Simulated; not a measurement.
Predict the output of the script below (unnamed code through its Python package).

`c2h9n3_conformers.py`:
```python
"""Conformer energies of C2H9N3."""

import dft as az
from rdkit import Chem
from rdkit.Chem import AllChem


def main() -> None:
    rd = Chem.AddHs(Chem.MolFromSmiles("NCNCN"))
    ids = list(AllChem.EmbedMultipleConfs(rd, numConfs=20, randomSeed=288, pruneRmsThresh=0.4))
    field = [energy for _, energy in AllChem.MMFFOptimizeMoleculeConfs(rd)]
    distinct = {round(e, 2): i for i, e in zip(ids, field)}
    chosen = sorted(distinct.items())[:4]
    found = []
    for force_field, index in chosen:
        molecule = az.Crystal.molecule()
        for atom, xyz in zip(rd.GetAtoms(), rd.GetConformer(index).GetPositions()):
            molecule = molecule.atom(atom.GetSymbol(), xyz.round(5).tolist())
        calculation = (
            molecule.calculation()
            .basis(gaussian="cc-pVDZ")
            .functional("hf")
        )
        found.append(calculation.run().report["free_energy_ev"])
    print("conformer   MMFF (kcal/mol)   this level (kJ/mol)")
    for (force_field, index), e in zip(chosen, found):
        print(f"{index:9d} {force_field - chosen[0][0]:17.2f} {96.485332 * (e - min(found)):17.3f}")


if __name__ == "__main__":
    main()
```

Running `python c2h9n3_conformers.py` prints:
```text
conformer   MMFF (kcal/mol)   this level (kJ/mol)
        1              0.00             0.000
        0              3.50            10.999
        4              6.70             2.284
        2              6.75             4.395
```

The conformers keep their force-field geometries. Run time: 4.1 s on 1 thread of Arm Neoverse V2, on a shared host, peak memory 0.33 GiB.
